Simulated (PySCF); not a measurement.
PySCF input:

```python
from pyscf import gto, scf, dft

mol = gto.M(
    atom='''
    C     0.63874074    1.89342072    0.00195313
    C     0.70759502    0.41078658   -0.00085840
    C    -0.67868192   -0.27216770    0.00012135
    C    -0.57821489   -1.79458016   -0.00101925
    H    -1.56665414   -2.25771799    0.00015324
    H     0.51105224    2.44129269    0.92609949
    H     0.56597606    2.44963775   -0.92296600
    H    -0.04027726   -2.15383375    0.87959394
    H    -0.04295922   -2.15268690   -0.88372300
    H     1.25830305    0.06017311   -0.88002076
    H     1.25857447    0.05724931    0.87754096
    H    -1.24137110    0.06620165   -0.87423145
    H    -1.23927780    0.06492752    0.87637274
    ''',
    basis='def2-tzvpd',
    charge=0,
    spin=1,
    verbose=4,
)

mf = dft.UKS(mol, xc='m062x').density_fit(auxbasis='def2-universal-jkfit')
mf.grids.level = 4
mf.conv_tol = 1e-9
mf.max_cycle = 100
mf.max_memory = 1500
mf.kernel()
if not mf.converged:
    mf = mf.newton()
    mf.kernel(mf.make_rdm1())
for _ in range(2):
    mo, _, stable, _ = mf.stability(return_status=True)
    if stable:
        break
    mf.kernel(mf.make_rdm1(mo, mf.mo_occ))
mf.analyze()
```

### Question
Predict the final energy.

### Answer
-157.74892 Eh (M06-2X/def2-TZVPD).

It need not be the lowest isomer of its formula.
